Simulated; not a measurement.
A nudged elastic band was laid between two geometries of H2O + H4OSi (9 atoms, charge 0, multiplicity 1).

Level of theory: RKS PBE-D4/6-31G* in the program.

```yaml
movable_images: 9
climbing_image: yes
spring: 5.0 eV/Å²
optimiser: quadratic models (default)
start_path: through a guess of the saddle point
force_threshold: 0.05 eV/Å
iteration_limit: 60
end_points: relaxed
```

Image 0:

```xyz
9
Properties=species:S:1:pos:R:3
Si -0.107 0.148 0.048
H 0.059 0.596 1.466
H 1.173 0.240 -0.716
H -1.080 1.110 -0.598
O -0.869 -1.374 -0.052
H -1.670 -1.344 -0.609
O 1.413 -1.922 1.130
H 0.655 -2.342 0.662
H 1.107 -1.901 2.059
```

Image 10:

```xyz
9
Properties=species:S:1:pos:R:3
Si 0.245 -0.290 -0.653
H -0.524 -1.440 3.150
H 0.744 -0.639 -2.021
H 0.040 1.182 -0.470
O -1.180 -1.161 -0.539
H -1.685 -0.988 0.280
O 1.367 -0.659 0.541
H 1.715 -1.570 0.488
H -0.041 -1.224 2.614
```

Problem. What changes between the two ends?

Solution. Bonds broken: Si1–H2, O7–H9. Bonds formed: Si1–O7, H2–H9. H2O + H4OSi becomes H2 + H4O2Si.

Problem. Give the energies along the band, and the barrier.

Solution. The forces met the threshold. The highest image is number 4 of 0 to 10, 127.7 kJ/mol above the first end and 203.9 kJ/mol above the last; the last end lies 76.2 kJ/mol below the first. A vibrational analysis at the climbing image gives one clearly imaginary mode, 1095i cm⁻¹: a first-order saddle point. The orbitals stay closed-shell, which can raise the energy where a bond breaks towards radicals; this wasn't checked here.

```json
{"image": "0", "path coordinate (Å)": "0.00", "energy (kJ/mol)": "0.0", "Si1–H2 (Å)": "1.50", "O7–H9 (Å)": "0.98", "Si1–O7 (Å)": "2.79"}
{"image": "1", "path coordinate (Å)": "1.33", "energy (kJ/mol)": "16.9", "Si1–H2 (Å)": "1.50", "O7–H9 (Å)": "0.98", "Si1–O7 (Å)": "3.28"}
{"image": "2", "path coordinate (Å)": "2.67", "energy (kJ/mol)": "24.4", "Si1–H2 (Å)": "1.51", "O7–H9 (Å)": "0.98", "Si1–O7 (Å)": "3.51"}
{"image": "3", "path coordinate (Å)": "4.00", "energy (kJ/mol)": "39.0", "Si1–H2 (Å)": "1.52", "O7–H9 (Å)": "0.98", "Si1–O7 (Å)": "2.78"}
{"image": "4", "path coordinate (Å)": "5.33", "energy (kJ/mol)": "127.7", "Si1–H2 (Å)": "1.82", "O7–H9 (Å)": "1.15", "Si1–O7 (Å)": "1.92"}
{"image": "5", "path coordinate (Å)": "5.90", "energy (kJ/mol)": "25.8", "Si1–H2 (Å)": "2.19", "O7–H9 (Å)": "1.63", "Si1–O7 (Å)": "1.75"}
{"image": "6", "path coordinate (Å)": "6.47", "energy (kJ/mol)": "-47.6", "Si1–H2 (Å)": "2.68", "O7–H9 (Å)": "1.95", "Si1–O7 (Å)": "1.69"}
{"image": "7", "path coordinate (Å)": "7.04", "energy (kJ/mol)": "-70.9", "Si1–H2 (Å)": "3.20", "O7–H9 (Å)": "2.27", "Si1–O7 (Å)": "1.68"}
{"image": "8", "path coordinate (Å)": "7.61", "energy (kJ/mol)": "-75.4", "Si1–H2 (Å)": "3.69", "O7–H9 (Å)": "2.55", "Si1–O7 (Å)": "1.68"}
{"image": "9", "path coordinate (Å)": "8.18", "energy (kJ/mol)": "-76.0", "Si1–H2 (Å)": "4.01", "O7–H9 (Å)": "2.55", "Si1–O7 (Å)": "1.68"}
{"image": "10", "path coordinate (Å)": "8.75", "energy (kJ/mol)": "-76.2", "Si1–H2 (Å)": "4.05", "O7–H9 (Å)": "2.57", "Si1–O7 (Å)": "1.68"}
```

Problem. What is the geometry of the highest image?

Solution. 
```xyz
9
Properties=species:S:1:pos:R:3
Si 0.055 -0.334 -0.063
H -0.629 -0.648 1.600
H 0.955 -0.514 -1.256
H 0.005 1.139 0.200
O -1.270 -1.158 -0.697
H -1.992 -1.218 -0.039
O 1.414 -1.049 1.096
H 1.691 -1.954 0.827
H 0.451 -1.054 1.721
```

Problem. What are the harmonic wavenumbers there?

Solution. 1095i, 138, 426, 452, 535, 645, 664, 704, 825, 891, 921, 971, 1004, 1039, 1410, 1516, 1858, 2147, 2190, 3612, 3662 cm⁻¹.

Time of the run: 5.1 min on 1 thread of Arm Neoverse V2, on a shared host, peak memory 0.11 GiB.
